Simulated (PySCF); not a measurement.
Ligands exchanged one at a time, B Cl-CH3. All species are isolated molecules in the gas phase. Strings in code marks are SMILES.

Method: PBE0-D4/def2-TZVP in PySCF. All candidates: neutral, multiplicity 1. Excitations are Tamm–Dancoff values on a coarser integration grid. The basis has no diffuse functions, so Rydberg states are missing or too high.

```
Property               Result
-------------------  --------
S1 excitation (TDA)   5.72 eV
LUMO                 -1.69 eV
HOMO–LUMO gap         7.40 eV
```

Question: Name which member has these values.
(A) `CB(Cl)Cl`
(B) `CB(C)Cl`
(C) `CB(C)C`
(D) `ClB(Cl)Cl`

Answer: D, `ClB(Cl)Cl`. The others give `CB(C)Cl`: 5.84 eV, -0.67 eV, 7.61 eV; `CB(C)C`: 6.53 eV, -0.11 eV, 8.38 eV; `CB(Cl)Cl`: 6.03 eV, -1.22 eV, 7.72 eV
